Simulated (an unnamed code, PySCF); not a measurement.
Smallest direct gap on the k points sampled of rock-salt MgO at several levels of theory

No measured value is used here.

```json
[
 {"level (code)": "LDA (unnamed code)", "value (eV)": "4.69"},
 {"level (code)": "PBE (unnamed code)", "value (eV)": "4.78"},
 {"level (code)": "r²SCAN (unnamed code)", "value (eV)": "5.67"},
 {"level (code)": "r²SCAN0 (unnamed code)", "value (eV)": "7.86"},
 {"level (code)": "Hartree–Fock (PySCF)", "value (eV)": "___"},
 {"level (code)": "G0W0@PBE (unnamed code)", "value (eV)": "___"},
 {"level (code)": "G0W0@PBE0 (unnamed code)", "value (eV)": "8.65 ± 0.006"}
]
```

Complete the blanks.


- Hartree–Fock (PySCF), value (eV): 15.79 ± 0.1
- G0W0@PBE (unnamed code), value (eV): 7.57 ± 0.007

Computed values are for a static lattice.  A ± on a computed value is a rough bar: the spread of its extrapolation, a floor set from checks against published values, or a statistical error. G0W0@PBE0: GW on a hybrid start was not checked against another program. Values are at the measured cell. Cutoffs and k meshes differ between the levels. The unnamed code's density-functional and Hartree–Fock values are scalar-relativistic unless marked +SOC, with PAW data made under PBE.
